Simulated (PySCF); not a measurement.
Structure problem from calculated spectra and properties.

Elements present: C, Cl and H. Monoisotopic mass: 102.0236 u.

| Item | Value |
| --- | --- |
| 1H NMR | chemical shifts (computed TMS as zero) by class: 6.74 (1 H), 6.18 (1 H), 5.35 (1 H), 5.27 (1 H), 1.90 (3 H) ppm [GIAO PBE0/pcSseg-1] |
| Polarisability | 80.8 au [wB97X-D/def2-SVPD] |
| NMR, other nuclei | isotropic shieldings of nuclei other than C and H, by class: 745 (1 Cl) ppm [GIAO PBE0/pcSseg-1] |
| Triplet | lowest triplet excitation (Tamm–Dancoff): 3.23 eV [TDA wB97X-D/def2-SVPD] |
| 13C NMR | chemical shifts (computed TMS as zero) by class: 147.3 (1 C), 144.1 (1 C), 132.2 (1 C), 125.2 (1 C), 20.7 (1 C) ppm [GIAO PBE0/pcSseg-1] |
| UV, first state | lowest singlet excitation: 5.61 eV (221 nm, f = 0.702) [TDDFT wB97X-D/def2-SVPD] |
| Dipole | 1.81 D [wB97X-D/def2-SVPD] |
| Rotational structure | rotational constants A, B, C: 8.328, 1.240, 1.086 GHz [GFN2-xTB] |

The electronic properties come from PySCF, for the isolated species, density fitting. Levels stand in brackets. One conformer (not necessarily the lowest) at the GFN2-xTB geometry, without solvent, vibrations or thermal averaging. NMR classes are plain means over equivalent atoms (diastereotopic ones count apart unless rotation or inversion swaps them), as if these changed places fast.

Q: Which formula fits the mass and the elements?

A: C5H7Cl (calculated 102.0236). No other formula that holds each of these elements comes within 0.0003 u with a fitting electron parity and a possible valence count.

Q: Give a SMILES that accounts for the data.

A: Numbering: `[CH2:1]=[C:2]([CH3:3])/[CH:4]=[CH:5]/[Cl:6]`. Its formula, C5H7Cl, gives 2 degrees of unsaturation: 0 rings and 2 π bonds in the structure found. 5 carbons fall into 5 classes; from least to most shielded: fully substituted alkene carbon [C2] (147.3 ppm), alkene CH carbon [C4] (144.1 ppm), vinylic C–Cl carbon [C5] (132.2 ppm), terminal =CH2 carbon [C1] (125.2 ppm), allylic carbon [C3] (20.7 ppm). Hydrogen classes from least to most shielded: 1 H on an alkene CH carbon, C4 (6.74 ppm), 1 H on a vinylic C–Cl carbon, C5 (6.18 ppm), 1 H on a terminal =CH2 carbon, C1 (5.35 ppm), 1 H on a terminal =CH2 carbon, C1 (5.27 ppm), 3 H on an allylic carbon, C3 (1.90 ppm). The other shieldings belong to: 745 ppm, vinyl chlorine [Cl6]. The optimised geometry has point group Cs and is an asymmetric top. Structure: `C=C(C)/C=C/Cl`. Computed isomers that give other values at the same levels: `ClC1=CCCC1` (rotational constant A: 7.284 GHz; this holds for the one conformer computed); `ClC12CC(C1)C2` (lowest singlet excitation: 7.88 eV (157 nm, f = 0.002 summed over 2 states within 0.01 eV)); `C=CCC(=C)Cl` (13C chemical shifts (computed TMS as zero) by class: 155.7 (1 C), 144.2 (1 C), 122.1 (1 C), 118.2 (1 C), 51.2 (1 C) ppm). The assignments are read from this structure; whether some other isomer fits the data as well wasn't checked.

Shape of the structure used: `[CH2:1]=[C:2]([CH3:3])/[CH:4]=[CH:5]/[Cl:6]`: C1–C2–C4–C5 180°.

Timing: 5 timed runs behind this (inputs of 13 atoms) needed 10 to 37 s of wall time each (median 23 s), on one thread of Intel Xeon Platinum 8488C (where recorded). For example: PBE0/pcSseg-1 NMR shielding (2 runs), 10 to 15 s each; TDDFT wB97X-D/def2-SVPD (2 runs), 23 to 25 s each. The times give a sense of scale, and aren't a controlled comparison. Some hosts were shared, so the times are rough.
